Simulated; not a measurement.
# CH2AlN: harmonic frequencies at the relaxed geometry from a Python script

At which frequencies does CH2AlN vibrate? A script is to give harmonic frequencies at the relaxed geometry; the system is CH2AlN. SMILES: [CH]1=[N][AlH]1.

Program: the Python package of the program. Level of theory: B3LYP/def2-SVP. These are calculated values, not measurements.

### Step 1. The structure

Bond lengths: C1–N2 1.341 Å, C1–Al3 1.758 Å, N2–Al3 1.766 Å, C1–H4 1.046 Å, Al3–H5 1.608 Å. Angles: C1–N2–Al3 67.3°, N2–C1–Al3 67.9°, N2–C1–H4 151.5°, Al3–C1–H4 140.3°, C1–Al3–N2 44.7°, C1–Al3–H5 161.5°, N2–Al3–H5 153.4°.

The script holds or builds the structure itself.

### Step 2. The script

Input file freq_ch2aln.py:

```python
# -*- coding: utf-8 -*-
'''Vibrations of CH2AlN.'''

import argparse

import dft as az
from ase import Atoms
import numpy as np

parser = argparse.ArgumentParser(description='Vibrations of CH2AlN.')
parser.add_argument('--basis', default='def2-SVP', help='basis')
parser.add_argument('--functional', default='B3LYP', help='exchange-correlation functional')
args = parser.parse_args()


def main():
    atoms = Atoms(['C', 'N', 'Al', 'H', 'H'], positions=[
        (-0.5712, -0.7594, 0.0718),
        (0.2675, -0.6372, 1.1106),
        (0.4909, 0.6309, -0.0973),
        (-1.3823, -1.2149, -0.4067),
        (1.245, 1.9069, -0.7198),
    ])
    system = az.Crystal.molecule_from_ase(atoms)

    job = (
        system.calculation()
        .basis(gaussian=args.basis)
        .functional(args.functional)
    )
    symbols = [site.symbol for site in system.cartesian_sites]
    start = np.array([site.position_ang for site in system.cartesian_sites], dtype=float)
    report = job.relax(force_tolerance=0.003).run(threads=1).report
    end = np.array(report['positions_ang'])

    print('bond        before    after (A)')
    for i, j in [(0, 1), (0, 2), (0, 3), (1, 2), (2, 4)]:
        d0, d1 = (np.linalg.norm(xyz[i] - xyz[j]) for xyz in (start, end))
        print(f'{symbols[i]}{i}-{symbols[j]}{j}'.ljust(10), f'{d0:8.4f} {d1:8.4f}')

    # same settings at the minimum
    minimum = az.Crystal.molecule()
    for symbol, xyz in zip(symbols, end):
        minimum = minimum.atom(symbol, xyz.tolist())
    vibrating = (
        minimum.calculation()
        .basis(gaussian=args.basis)
        .functional(args.functional)
        .phonons(temperatures=(298.15, 498.15, 100))
    )
    vib = vibrating.run(threads=1).report['vibrations']
    sums = vib['harmonic_sums']
    modes = [m['omega_inv_cm'] for m in sums['modes_at_gamma'] if m['rigid_motion'] == 'no']
    print('frequencies (1/cm):', ' '.join(f'{w:.0f}' for w in modes))
    print('imaginary modes:', sum(w < 0 for w in modes), ' zero-point energy:', round(sums['zero_point_energy_ev'], 4), 'eV')
    print('T (K)   F_vib (eV)   S_vib (meV/K)   C_vib (meV/K)')
    for row in zip(sums['temperatures_k'], sums['vibrational_free_energy_ev'], vib['entropy_ev_per_k'], vib['heat_capacity_ev_per_k']):
        print(f'{row[0]:6.1f} {row[1]:11.4f} {1000 * row[2]:13.4f} {1000 * row[3]:15.4f}')


if __name__ == '__main__':
    main()
```

### Step 3. The calls as engine input

The package turns the script's settings into the engine's input (first run):

```yaml
crystal:
  periodic: [false, false, false]
  atoms:
    - { symbol: C, position_ang: [-0.5712, -0.7594, 0.0718] }
    - { symbol: "N", position_ang: [0.2675, -0.6372, 1.1106] }
    - { symbol: Al, position_ang: [0.4909, 0.6309, -0.0973] }
    - { symbol: H, position_ang: [-1.3823, -1.2149, -0.4067] }
    - { symbol: H, position_ang: [1.245, 1.9069, -0.7198] }
basis:
  gaussian:
    orbitals: def2-SVP
hamiltonian:
  xc: b3lyp
relax:
  f_tol: 0.003
```

### Step 4. Launch

Run with:

```console
> python freq_ch2aln.py
```

The log of the run:

```text
bond        before    after (A)
C0-N1        1.3407   1.2909
C0-Al2       1.7577   1.8497
C0-H3        1.0461   1.1096
N1-Al2       1.7655   1.8593
Al2-H4       1.6076   1.5621
frequencies (1/cm): 303 445 644 779 794 1178 1515 2020 2986
imaginary modes: 0  zero-point energy: 0.6612 eV
T (K)   F_vib (eV)   S_vib (meV/K)   C_vib (meV/K)
 298.1      0.6488        0.1338          0.2441
 398.1      0.6312        0.2171          0.3322
 498.1      0.6054        0.2993          0.4018
```

Wall time 43 s (1 thread of Arm Neoverse V1, shared host); peak memory 0.2 GiB.

### Step 5. Inputs of later runs

The engine's inputs for the other runs:

Run 2, against run 1:

```diff
@@ -4,5 +4,5 @@
-    - { symbol: C, position_ang: [-0.5712, -0.7594, 0.0718] }
-    - { symbol: "N", position_ang: [0.2675, -0.6372, 1.1106] }
-    - { symbol: Al, position_ang: [0.4909, 0.6309, -0.0973] }
-    - { symbol: H, position_ang: [-1.3823, -1.2149, -0.4067] }
-    - { symbol: H, position_ang: [1.245, 1.9069, -0.7198] }
+    - { symbol: C, position_ang: [-0.6301138052722333, -0.7067503178073444, -0.025237476938163625] }
+    - { symbol: "N", position_ang: [0.19195918807869894, -0.6089197705391988, 0.9652069969754717] }
+    - { symbol: Al, position_ang: [0.494299890825095, 0.740072381614264, -0.27803837509322343] }
+    - { symbol: H, position_ang: [-1.4230154244347764, -1.4708765317749666, -0.16155323286141168] }
+    - { symbol: H, position_ang: [1.4167701508032158, 1.9727742385072453, -0.5417779120826729] }
@@ -14,2 +14,5 @@
-relax:
-  f_tol: 0.003
+phonons:
+  temperatures:
+    t_min: 298.15
+    t_max: 498.15
+    t_step: 100.0
```

Lines on the test bed's own set-up are left out of the output.

A comment line of the script is reworded here; the code is as run.

### Step 6. What each run gave

One row for each of the 2 runs:

| run | kind of run | energy from run 2 (eV) | SCF cycles in all | CPU time (s) |
| --- | --- | --- | --- | --- |
| 1 | relaxation | 0.0000 | 80 | 15 |
| 2 | phonons | 0.0000 | 190 | 27 |

### Step 7. How the relaxation of run 1 went

Step by step:

```csv
step,E - E(step 1) (eV),largest force component (eV/Å)
1,0.0000,3.4502
2,-0.5506,1.6528
3,-0.8264,1.2399
4,-0.7668,2.0168
5,-0.8534,0.1042
6,-0.8536,0.0631
7,-0.8539,0.0132
8,-0.8539,0.0091
9,-0.8539,0.0035
10,-0.8539,0.0016
```

Step 1 is the start. Step 4 was tried and not accepted.

Before: Bond lengths: C1–N2 1.341 Å, C1–Al3 1.758 Å, N2–Al3 1.766 Å, C1–H4 1.046 Å, Al3–H5 1.608 Å. Angles: C1–N2–Al3 67.3°, N2–C1–Al3 67.9°, N2–C1–H4 151.5°, Al3–C1–H4 140.3°, C1–Al3–N2 44.7°, C1–Al3–H5 161.5°, N2–Al3–H5 153.4°.

After: Bond lengths: C1–N2 1.291 Å, C1–Al3 1.850 Å, N2–Al3 1.859 Å, C1–H4 1.110 Å, Al3–H5 1.562 Å. Angles: C1–N2–Al3 69.2°, N2–C1–Al3 70.0°, N2–C1–H4 127.0°, Al3–C1–H4 163.0°, C1–Al3–N2 40.7°, C1–Al3–H5 177.9°, N2–Al3–H5 141.4°.

### Step 8. Vibrations

Frequencies (cm⁻¹; negative: imaginary): 303, 445, 644, 779, 794, 1178, 1515, 2020, 2986.

### Step 9. Summary of results

```
                             quantity        value
                        runs compared            2
     moves of the relaxation of run 1            8
               energy gained in run 1     0.854 eV
last largest force component of run 1  0.0016 eV/Å
                    highest frequency    2986 cm⁻¹
                      imaginary modes            0
                    zero-point energy     0.661 eV
```

What this shows: Run 1: The relaxation took 8 moves; the largest shift is 0.357 Å, of atom 4 (H). All frequencies are real, so the geometry is a minimum. The values are harmonic; measured fundamentals also hold anharmonic shifts, mostly downward for stretches. The frequencies are harmonic and unscaled, in a modest basis. The result belongs to the one conformer reached from this start, and soft torsions count as harmonic oscillators. b3lyp holds the VWN-RPA fit, as in Gaussian; the form of ORCA and Turbomole is b3lyp5.
